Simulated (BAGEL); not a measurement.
# BPH6 (SMILES [BH3-][PH3+]): HF/def2-SVPD (density fitting with qzvpp-jkfit)

What is the vertical electron affinity of BPH6 at HF/def2-SVPD (density fitting with qzvpp-jkfit)? 

The calculation is run with BAGEL 1.2.2.

12 further runs of the same task are left out: 12 set aside as unsound or not needed.

### 1 Starting point

The species is BPH6 (8 atoms), meant as a singlet with charge 0. As SMILES, `[BH3-][PH3+]`. The coordinates come from a PBE0-D4/def2-TZVP relaxation.

Bond lengths: B1–P2 1.910 Å, B1–H3 1.209 Å, B1–H4 1.209 Å, B1–H5 1.209 Å, P2–H6 1.408 Å, P2–H7 1.409 Å, P2–H8 1.408 Å. Some angles: B1–P2–H6 118.0°, B1–P2–H7 118.1°, B1–P2–H8 118.0°, P2–B1–H3 103.8°, P2–B1–H4 103.8°, P2–B1–H5 103.8°, H6–P2–H7 99.7°, H6–P2–H8 99.7°, H7–P2–H8 99.7°, H3–B1–H4 114.5°.

### 2 A single-point energy at HF/def2-SVPD (density fitting with qzvpp-jkfit)

Contents of input.json:

```json
{ "bagel": [

{
  "title": "molecule",
  "basis": "def2-svpd.json",
  "df_basis": "qzvpp-jkfit",
  "angstrom": "true",
  "geometry": [
    { "atom": "B", "xyz": [   -0.556100,    0.227200,   -0.914000 ] },
    { "atom": "P", "xyz": [    0.433900,   -0.181600,    0.667700 ] },
    { "atom": "H", "xyz": [   -1.693400,    0.343100,   -0.520100 ] },
    { "atom": "H", "xyz": [   -0.367800,   -0.730200,   -1.628000 ] },
    { "atom": "H", "xyz": [   -0.055500,    1.254200,   -1.309900 ] },
    { "atom": "H", "xyz": [    0.418800,    0.755700,    1.718800 ] },
    { "atom": "H", "xyz": [    1.823100,   -0.380300,    0.547100 ] },
    { "atom": "H", "xyz": [    0.089200,   -1.345200,    1.382600 ] }
  ]
},
{
  "title": "hf"
},
{
  "title": "print",
  "file": "orbitals.molden",
  "orbitals": "true"
}

]}
```

The basis set def2-SVPD is read from a file made from the Basis Set Exchange's data (not shown).

On the command line:

```
$ BAGEL_NUM_THREADS=1 BAGEL input.json > input.out
```

Log:

```text
* using 1 threads per process

  ===============================================================
  ===============================================================

  *** Geometry ***

  { "atom" : "B", "xyz" : [     -1.050877,      0.429346,     -1.727210 ] },
  { "atom" : "P", "xyz" : [      0.819952,     -0.343174,      1.261770 ] },
  { "atom" : "H", "xyz" : [     -3.200062,      0.648365,     -0.982847 ] },
  { "atom" : "H", "xyz" : [     -0.695041,     -1.379878,     -3.076474 ] },
  { "atom" : "H", "xyz" : [     -0.104880,      2.370095,     -2.475352 ] },
  { "atom" : "H", "xyz" : [      0.791417,      1.428066,      3.248061 ] },
  { "atom" : "H", "xyz" : [      3.445160,     -0.718663,      1.033869 ] },
  { "atom" : "H", "xyz" : [      0.168564,     -2.542060,      2.612735 ] },

  Number of auxiliary basis functions:      311

  Since a DF basis is specified, we compute 2- and 3-index integrals:
    o Being stored without compression. Storage requirement is 0.021 GB

  Number of basis functions:       92
  Number of electrons      :       26

    * METHOD: MOLECULE                             0.10

  *** RHF ***

  === Nuclear Repulsion ===
    59.5445171562

      * DIIS with orbital gradients will be used.

  === RHF iteration (def2-svpd.json) ===
      0       -368.64041032          0.01620370           0.02
      1       -368.74345050          0.00552511           0.02
      2       -368.75505590          0.00144073           0.02
      3       -368.75626517          0.00019817           0.02
      4       -368.75628800          0.00004430           0.02
      5       -368.75628927          0.00000929           0.02
      6       -368.75628932          0.00000167           0.02
      7       -368.75628932          0.00000033           0.02
      8       -368.75628932          0.00000009           0.02
      9       -368.75628932          0.00000003           0.02
     10       -368.75628932          0.00000001           0.02
    * SCF iteration converged.

    * Permanent dipole moment:
           (   -0.897442,     0.370620,    -1.433787) a.u.

    * METHOD: HF                                   0.34

    * METHOD: PRINT                                0.02

  ===============================================================
```

Run time: 0.6 s. Hardware: 1 thread of Arm Neoverse V1, shared host.

### 3 The doublet anion

Contents of input.json:

```json
{ "bagel": [

{
  "title": "molecule",
  "basis": "def2-svpd.json",
  "df_basis": "qzvpp-jkfit",
  "angstrom": true,
  "geometry": [
    { "atom": "B", "xyz": [      -0.556100,       0.227200,      -0.914000 ] },
    { "atom": "P", "xyz": [       0.433900,      -0.181600,       0.667700 ] },
    { "atom": "H", "xyz": [      -1.693400,       0.343100,      -0.520100 ] },
    { "atom": "H", "xyz": [      -0.367800,      -0.730200,      -1.628000 ] },
    { "atom": "H", "xyz": [      -0.055500,       1.254200,      -1.309900 ] },
    { "atom": "H", "xyz": [       0.418800,       0.755700,       1.718800 ] },
    { "atom": "H", "xyz": [       1.823100,      -0.380300,       0.547100 ] },
    { "atom": "H", "xyz": [       0.089200,      -1.345200,       1.382600 ] }
  ]
},

{ "title": "uhf", "charge": -1, "nopen": 1 },

{ "title": "print", "file": "orbitals.molden", "orbitals": true }

]}
```

The basis set def2-SVPD is read from a file made from the Basis Set Exchange's data (not shown).

On the command line:

```
$ BAGEL_NUM_THREADS=1 BAGEL input.json > input.out
```

Log:

```text
* using 1 threads per process

  ===============================================================
  ===============================================================

  *** Geometry ***

  { "atom" : "B", "xyz" : [     -1.050877,      0.429346,     -1.727210 ] },
  { "atom" : "P", "xyz" : [      0.819952,     -0.343174,      1.261770 ] },
  { "atom" : "H", "xyz" : [     -3.200062,      0.648365,     -0.982847 ] },
  { "atom" : "H", "xyz" : [     -0.695041,     -1.379878,     -3.076474 ] },
  { "atom" : "H", "xyz" : [     -0.104880,      2.370095,     -2.475352 ] },
  { "atom" : "H", "xyz" : [      0.791417,      1.428066,      3.248061 ] },
  { "atom" : "H", "xyz" : [      3.445160,     -0.718663,      1.033869 ] },
  { "atom" : "H", "xyz" : [      0.168564,     -2.542060,      2.612735 ] },

  Number of auxiliary basis functions:      311

  Since a DF basis is specified, we compute 2- and 3-index integrals:
    o Being stored without compression. Storage requirement is 0.021 GB

  Number of basis functions:       92
  Number of electrons      :       26

    * METHOD: MOLECULE                             0.10

  *** Open-shell HF ***

  === Nuclear Repulsion ===
    59.5445171562

      * DIIS with orbital gradients will be used.

  === UHF iteration (def2-svpd.json) ===
      0       -368.51867556          0.03354095           0.05
      1       -368.65244931          0.01531634           0.05
      2       -368.67483764          0.00527071           0.05
      3       -368.67842028          0.00132126           0.05
      4       -368.67908967          0.00020379           0.05
      5       -368.67917447          0.00014356           0.05
      6       -368.67925718          0.00009693           0.05
      7       -368.67928492          0.00007759           0.05
      8       -368.67931484          0.00005107           0.05
      9       -368.67932673          0.00001874           0.05
     10       -368.67932846          0.00000502           0.05
     11       -368.67932850          0.00000191           0.05
     12       -368.67932851          0.00000080           0.05
     13       -368.67932851          0.00000028           0.05
     14       -368.67932851          0.00000006           0.05
     15       -368.67932851          0.00000003           0.05
     16       -368.67932851          0.00000001           0.05
     17       -368.67932851          0.00000000           0.05
    * SCF iteration converged.

    * S^2 (UHF) is 0.7517

    * Permanent dipole moment:
           (   -0.862028,     0.355811,    -1.377598) a.u.

    * METHOD: UHF                                  0.96

    * METHOD: PRINT                                0.02

  ===============================================================
```

It took 1.2 s on 1 thread of Arm Neoverse V1, shared host.

### 4 Outcome

Level: HF/def2-SVPD (density fitting with qzvpp-jkfit).

```
                                         quantity          value
                       singlet BPH6: total energy  -368.75629 Eh
                      singlet BPH6: dipole moment         4.40 D
                        singlet BPH6: HOMO energy      -11.88 eV
                        singlet BPH6: LUMO energy        2.15 eV
                      singlet BPH6: HOMO–LUMO gap       14.03 eV
                      doublet anion: total energy  -368.67933 Eh
                              doublet anion: ⟨S²⟩          0.752
vertical electron affinity (to the doublet anion)      -2.094 eV
```

**Reading.** The anion lies 2.09 eV (48 kcal/mol) above the neutral: the electron isn't bound at this level, and such a value depends on the basis. Hartree–Fock misses the correlation that binds many anions.
